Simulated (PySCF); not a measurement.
NMR data sheet: C4H9NO

- Formula: C4H9NO
- SMILES: CC(C)C(N)=O
- InChI: InChI=1S/C4H9NO/c1-3(2)4(5)6/h3H,1-2H3,(H2,5,6)
- Point group of the computed structure: C1
- Degrees of unsaturation: 1
- Carbon signals: 3
- Proton signals: 4

Atom-mapped SMILES (the numbers label the heavy atoms): `[CH3:1][CH:2]([CH3:3])[C:4]([NH2:5])=[O:6]`. Each H is labelled by its parent atom. Ha(N5) is cis to the C=O or C=S heteroatom; Hb(N5) is trans to the C=O or C=S heteroatom.

PySCF 2.14.0 with density-fitted response routines calculation with KT2/pcSseg-2 with gauge-including orbitals, J: B3LYP/pcJ-1 (spin–dipole term only in couplings to heteroatoms) and structure optimised with PBE0-D3(BJ)/def2-SVP; no solvent, a single conformation, equivalent nuclei averaged, no relativistic terms.

Chemical shifts δ = σref − σ; ¹H (σ = 31.18 ppm), ¹³C (σ = 182.28 ppm) vs TMS; ¹⁵N (σ = 260.12 ppm) vs NH3; ¹⁷O (σ = 324.36 ppm) against H2O, all at this level.

| carbon | δC, type | δH (multiplicity, J in Hz) | HMBC from (abs. J ≥ 3 Hz) | span of the C tensor (ppm) |
| --- | --- | --- | --- | --- |
| C1/C3 | 22.3, CH3 | 1.10 (d, 7.7) | H(C2), H(C1)/H(C3) | 40 |
| C2 | 39.1, CH | 2.32 (sept, 7.7) | H(C1)/H(C3) | 28 |
| C4 | 170.8, C | – | H(C2), H(C1)/H(C3) | 160 |

Other nuclei:
| atoms | nucleus | environment | δ (ppm) | σ (ppm) |
| --- | --- | --- | --- | --- |
| Hb(N5) | ¹H | hydrogen on an amide-type nitrogen | 4.73 | 26.44 |
| Ha(N5) | ¹H | hydrogen on an amide-type nitrogen | 4.36 | 26.82 |
| N5 | ¹⁵N | amide-type nitrogen | 107.5 | 152.6 |
| O6 | ¹⁷O | amide-type carbonyl oxygen | 370.5 | -46.1 |

Selected couplings (Hz, signed; the shortest-range and largest first, 30 at most; isotopes ¹³C, ¹H, ¹⁵N): ¹J(C1,H(C1)) 134.5, ¹J(C2,H(C2)) 129.1, ¹J(C2,C4) 50.6, ¹J(C1,C2) 36.5, ¹J(C4,N5) -15.9, ²J(C2,N5) -10.6, ²J(C1,C4) -1.3, ³J(H(C1),H(C2)) 7.7.

- Carbon types of the structure: 1 × C, 1 × CH, 2 × CH3, leaving 2 H on heteroatoms.
- δC 170.8: amide carbonyl carbon; it is a carbonyl in resonance with an O or N lone pair, the region of acids, esters and amides.
- δC 39.1: sp3 CH α to a carbonyl; the adjacent C=O deshields it moderately.
- δC 22.3: methyl carbon; aliphatic region, no heteroatom directly attached.
- δH 4.73, 4.36: hydrogen on an amide-type nitrogen; exchangeable, gas-phase position.
- δH 2.32: hydrogen on an sp3 CH α to a carbonyl; α to C=O.
- The protons at 1.10 and 2.32 share a coupling of 7.7 Hz (vicinal).

The OH or NH signal is concentration- and solvent-dependent in practice; the value given is the gas-phase one. Rotation about the amide-type C–N bond is slow at room temperature, so the two groups on nitrogen are listed apart. Multiplet labels drop couplings under 1 Hz and merge nearly equal ones. Unscaled 3J(H,H) at this level run about 10 % above measured values. Shifts are as computed. Against solution values, carbons near 30 ppm lie about +3 ppm off and those near 130 ppm about -1 ppm. Of 1211 compounds with measured shifts, 218 miss one by over three times the rms of a fit or turn the order of signals round; such compounds aren't used in these exercises. Hydrogen bonding in solution shields acid and N–H amide carbonyl oxygens by tens of ppm. Hydrogen bonding in solution deshields acid and N–H amide carbonyl carbons by as much as 10 ppm beyond these values. Unscaled 17O shifts of doubly bonded oxygen tend to come out too high, by tens of ppm or more. Experimental scales use liquid or dissolved standards, which lie at an offset from isolated NH3 (liquid NH3: subtract about 20 ppm) and H2O (liquid H2O: subtract about 36 ppm).

Wall time of the runs with 15 atoms in the input: B3LYP/pcJ-1 indirect spin-spin coupling, 40 s; KT2/pcSseg-2 NMR shielding, 66 s. They ran on one thread of Arm Neoverse V2. The times give a sense of scale, and aren't a controlled comparison. The hosts were shared with other jobs.
